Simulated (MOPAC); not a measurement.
# One shape, several levels: AlSiPH6 (SMILES [SiH3][AlH][PH2])

We compute a comparison of 5 runs (MNDO, PM3, PM6, PM6-D3H4, PM7) of AlSiPH6. 

Program for the calculation: MOPAC 23.2.5.

## Step 1: The structure to begin with

AlSiPH6: 9 atoms, total charge 0, spin state singlet. SMILES: `[SiH3][AlH][PH2]`. The shape comes from GFN2-xTB, which is rough for such elements, and wasn't checked as a minimum. This is one conformer, not always the lowest.

Bond lengths: Si1–Al2 2.424 Å, Al2–P3 2.329 Å, Si1–H4 1.482 Å, Si1–H5 1.480 Å, Si1–H6 1.482 Å, Al2–H7 1.580 Å, P3–H8 1.403 Å, P3–H9 1.405 Å. Some angles: Si1–Al2–P3 135.9°, Si1–Al2–H7 114.3°, P3–Al2–H7 109.9°, Al2–Si1–H4 115.2°, Al2–Si1–H5 112.6°, Al2–Si1–H6 114.8°, Al2–P3–H8 90.1°, Al2–P3–H9 84.6°, H4–Si1–H5 104.5°, H4–Si1–H6 103.7°.

## Step 2: Energy and gradient at MNDO (run 1)

alh6psi.mop reads:

```
MNDO 1SCF BONDS DISP GRADIENTS AUX(PRECISION=6) THREADS=1
AlH6PSi

Si -1.061390 1 1.128370 1 -1.074770 1
Al 0.614820 1 -0.092940 1 0.179590 1
P 0.679070 1 -1.246830 1 2.201980 1
H -2.069070 1 0.289310 1 -1.766150 1
H -0.473530 1 1.961700 1 -2.147340 1
H -1.877960 1 2.067920 1 -0.271020 1
H 2.036560 1 -0.137460 1 -0.509150 1
H 0.163590 1 -2.388220 1 1.569700 1
H 1.987900 1 -1.581860 1 1.817150 1
```

Command:

```sh
$ mopac alh6psi.mop
```

alh6psi.out:

```text
MOPAC v23.2.5
MNDO CALCULATION RESULTS
[...]
           Empirical Formula: H6 Si Al P  =     9 atoms
      MOLECULAR POINT GROUP   :   C1
[...]
     SCF FIELD WAS ACHIEVED
[...]
                              SUM =         60.54862 KCAL/MOL = FINAL HEAT OF FORMATION
          TOTAL ENERGY            =       -374.07589 EV
          ELECTRONIC ENERGY       =       -996.78436 EV
          CORE-CORE REPULSION     =        622.70848 EV
          COSMO AREA              =        142.65 SQUARE ANGSTROMS
          COSMO VOLUME            =        135.34 CUBIC ANGSTROMS
          GRADIENT NORM           =        136.04126          =       45.34709 PER ATOM
          IONIZATION POTENTIAL    =          9.496646 EV
          HOMO LUMO ENERGIES (EV) =         -9.497 -1.294
          NO. OF FILLED LEVELS    =          9
          MOLECULAR WEIGHT        =         92.0882         POINT GROUP:  C1
[...]
                             CARTESIAN COORDINATES
   1   Si       -1.061390000     1.128370000    -1.074770000
   2   Al        0.614820000    -0.092940000     0.179590000
   3    P        0.679070000    -1.246830000     2.201980000
   4    H       -2.069070000     0.289310000    -1.766150000
   5    H       -0.473530000     1.961700000    -2.147340000
   6    H       -1.877960000     2.067920000    -0.271020000
   7    H        2.036560000    -0.137460000    -0.509150000
   8    H        0.163590000    -2.388220000     1.569700000
   9    H        1.987900000    -1.581860000     1.817150000
           Empirical Formula: H6 Si Al P  =     9 atoms
      MOLECULAR POINT GROUP   :   C1
[...]
              NET ATOMIC CHARGES AND DIPOLE CONTRIBUTIONS
  ATOM NO.   TYPE          CHARGE      No. of ELECS.   s-Pop       p-Pop
    1         Si           1.317879        2.6821     1.13948     1.54265
    2         Al           0.147488        2.8525     1.29665     1.55586
    3          P          -0.053530        5.0535     1.83550     3.21803
    4          H          -0.358638        1.3586     1.35864
    5          H          -0.355138        1.3551     1.35514
    6          H          -0.355212        1.3552     1.35521
    7          H          -0.224205        1.2242     1.22421
    8          H          -0.061298        1.0613     1.06130
    9          H          -0.057345        1.0573     1.05735
 DIPOLE           X         Y         Z       TOTAL
 POINT-CHG.    -1.671     1.311    -0.489     2.179
 HYBRID         1.518    -1.279    -1.264     2.354
 SUM           -0.152     0.033    -1.753     1.760
[...]
 * JOB ENDED NORMALLY *
[...]
```

It took 0.04 s on 1 thread of Arm Neoverse N1, shared host.

## Step 3: Energy and gradient at PM3 (run 2)

job.mop reads:

```
DISP BONDS GRADIENTS 1SCF PM3 AUX(PRECISION=6) T=10M THREADS=1
AlH6PSi gradient

Si    -1.061390 +1     1.128370 +1    -1.074770 +1
Al     0.614820 +1    -0.092940 +1     0.179590 +1
P      0.679070 +1    -1.246830 +1     2.201980 +1
H     -2.069070 +1     0.289310 +1    -1.766150 +1
H     -0.473530 +1     1.961700 +1    -2.147340 +1
H     -1.877960 +1     2.067920 +1    -0.271020 +1
H      2.036560 +1    -0.137460 +1    -0.509150 +1
H      0.163590 +1    -2.388220 +1     1.569700 +1
H      1.987900 +1    -1.581860 +1     1.817150 +1
```

Command:

```sh
$ mopac job.mop
```

job.out:

```text
MOPAC v23.2.5
PM3 CALCULATION RESULTS
[...]
           Empirical Formula: H6 Si Al P  =     9 atoms
      MOLECULAR POINT GROUP   :   C1
[...]
     SCF FIELD WAS ACHIEVED
[...]
                              SUM =         73.34779 KCAL/MOL = FINAL HEAT OF FORMATION
          TOTAL ENERGY            =       -332.85183 EV
          ELECTRONIC ENERGY       =       -897.36324 EV
          CORE-CORE REPULSION     =        564.51141 EV
          COSMO AREA              =        142.65 SQUARE ANGSTROMS
          COSMO VOLUME            =        135.34 CUBIC ANGSTROMS
          GRADIENT NORM           =         48.92138          =       16.30713 PER ATOM
          IONIZATION POTENTIAL    =          8.823915 EV
          HOMO LUMO ENERGIES (EV) =         -8.824 -3.314
          NO. OF FILLED LEVELS    =          9
          MOLECULAR WEIGHT        =         92.0882         POINT GROUP:  C1
[...]
                             CARTESIAN COORDINATES
   1   Si       -1.061390000     1.128370000    -1.074770000
   2   Al        0.614820000    -0.092940000     0.179590000
   3    P        0.679070000    -1.246830000     2.201980000
   4    H       -2.069070000     0.289310000    -1.766150000
   5    H       -0.473530000     1.961700000    -2.147340000
   6    H       -1.877960000     2.067920000    -0.271020000
   7    H        2.036560000    -0.137460000    -0.509150000
   8    H        0.163590000    -2.388220000     1.569700000
   9    H        1.987900000    -1.581860000     1.817150000
           Empirical Formula: H6 Si Al P  =     9 atoms
      MOLECULAR POINT GROUP   :   C1
[...]
              NET ATOMIC CHARGES AND DIPOLE CONTRIBUTIONS
  ATOM NO.   TYPE          CHARGE      No. of ELECS.   s-Pop       p-Pop
    1         Si           0.197190        3.8028     1.02036     2.78245
    2         Al           0.261300        2.7387     0.35932     2.37938
    3          P           0.178416        4.8216     1.73380     3.08779
    4          H          -0.104152        1.1042     1.10415
    5          H          -0.114699        1.1147     1.11470
    6          H          -0.107867        1.1079     1.10787
    7          H          -0.141664        1.1417     1.14166
    8          H          -0.075531        1.0755     1.07553
    9          H          -0.092994        1.0930     1.09299
 DIPOLE           X         Y         Z       TOTAL
 POINT-CHG.     0.284    -0.747     2.267     2.403
 HYBRID        -0.147    -0.219    -2.500     2.514
 SUM            0.137    -0.965    -0.233     1.003
[...]
 * JOB ENDED NORMALLY *
[...]
```

Wall time 0.04 s (1 thread of Arm Neoverse N1, shared host).

Runs 3 to 4 aren't shown in full; the table further down has their settings and results.

## Step 4: Energy and gradient at PM7 (run 5)

job.mop reads:

```
PM7 1SCF DISP GRADIENTS BONDS AUX(PRECISION=9) THREADS=1
AlH6PSi, PM7

Si -1.061390 1 1.128370 1 -1.074770 1
Al 0.614820 1 -0.092940 1 0.179590 1
P 0.679070 1 -1.246830 1 2.201980 1
H -2.069070 1 0.289310 1 -1.766150 1
H -0.473530 1 1.961700 1 -2.147340 1
H -1.877960 1 2.067920 1 -0.271020 1
H 2.036560 1 -0.137460 1 -0.509150 1
H 0.163590 1 -2.388220 1 1.569700 1
H 1.987900 1 -1.581860 1 1.817150 1
```

Command:

```sh
$ mopac job.mop
```

job.out:

```text
MOPAC v23.2.5
PM7 CALCULATION RESULTS
[...]
           Empirical Formula: H6 Si Al P  =     9 atoms
      MOLECULAR POINT GROUP   :   C1
[...]
     SCF FIELD WAS ACHIEVED
[...]
                              SUM =        151.24646 KCAL/MOL = FINAL HEAT OF FORMATION
          TOTAL ENERGY            =       -416.48654 EV
          ELECTRONIC ENERGY       =      -1021.78114 EV
          CORE-CORE REPULSION     =        605.29460 EV
          COSMO AREA              =        142.65 SQUARE ANGSTROMS
          COSMO VOLUME            =        135.34 CUBIC ANGSTROMS
          GRADIENT NORM           =        187.79885          =       62.59962 PER ATOM
          IONIZATION POTENTIAL    =         11.005098 EV
          HOMO LUMO ENERGIES (EV) =        -11.005 -4.256
          NO. OF FILLED LEVELS    =          9
          MOLECULAR WEIGHT        =         92.0882         POINT GROUP:  C1
[...]
                             CARTESIAN COORDINATES
   1   Si       -1.061390000     1.128370000    -1.074770000
   2   Al        0.614820000    -0.092940000     0.179590000
   3    P        0.679070000    -1.246830000     2.201980000
   4    H       -2.069070000     0.289310000    -1.766150000
   5    H       -0.473530000     1.961700000    -2.147340000
   6    H       -1.877960000     2.067920000    -0.271020000
   7    H        2.036560000    -0.137460000    -0.509150000
   8    H        0.163590000    -2.388220000     1.569700000
   9    H        1.987900000    -1.581860000     1.817150000
           Empirical Formula: H6 Si Al P  =     9 atoms
      MOLECULAR POINT GROUP   :   C1
[...]
              NET ATOMIC CHARGES AND DIPOLE CONTRIBUTIONS
  ATOM NO.   TYPE          CHARGE      No. of ELECS.   s-Pop       p-Pop       d-Pop
    1         Si          -0.109767        4.1098     0.90675     3.14128     0.06173
    2         Al           0.015338        2.9847     0.54159     1.94167     0.50140
    3          P          -0.570749        5.5707     1.73350     3.81290     0.02434
    4          H           0.042293        0.9577     0.95771
    5          H           0.053164        0.9468     0.94684
    6          H           0.043146        0.9569     0.95685
    7          H           0.020007        0.9800     0.97999
    8          H           0.254740        0.7453     0.74526
    9          H           0.251828        0.7482     0.74817
 DIPOLE           X         Y         Z       TOTAL
 POINT-CHG.     0.613    -1.044    -2.350     2.644
 HYBRID        -0.760    -0.426     1.429     1.674
 SUM           -0.147    -1.471    -0.921     1.742
[...]
 * JOB ENDED NORMALLY *
[...]
```

Run time: 0.06 s. Hardware: 1 thread of Arm Neoverse N1, shared host.

## Step 5: Overview of the runs

```tsv
run	level	heat of formation (kcal/mol)	dipole moment (D)	HOMO energy (eV)	LUMO energy (eV)	wall time
1	MNDO	60.55	1.76	-9.50	-1.29	0.04 s
2	PM3	73.35	1.00	-8.82	-3.31	0.04 s
3	PM6	-3.00	1.92	-9.85	-0.70	0.04 s
4	PM6-D3H4	-2.22	1.92	-9.85	-0.70	0.04 s
5	PM7	151.25	1.74	-11.01	-4.26	0.06 s
```

## Step 6: Results

| quantity | value |
| --- | --- |
| run 5: total energy | -15.30560 Eh |
| run 5: dipole moment | 1.74 D |
| run 5: HOMO energy | -11.01 eV |
| run 5: LUMO energy | -4.26 eV |
| run 5: HOMO–LUMO gap | 6.75 eV |
| run 5: dispersion energy | -0.63 kJ/mol |
| run 5: heat of formation at this unrelaxed shape | 151.2 kcal/mol |
| run 5: largest force on an atom | 5.273 eV/Å |

In words: The dipole moment runs from 1.00 D (PM3) to 1.92 D (PM6). The HOMO–LUMO gap runs from 5.51 eV (PM3) to 9.16 eV (PM6). All runs together took 0.22 s, the longest 0.06 s.
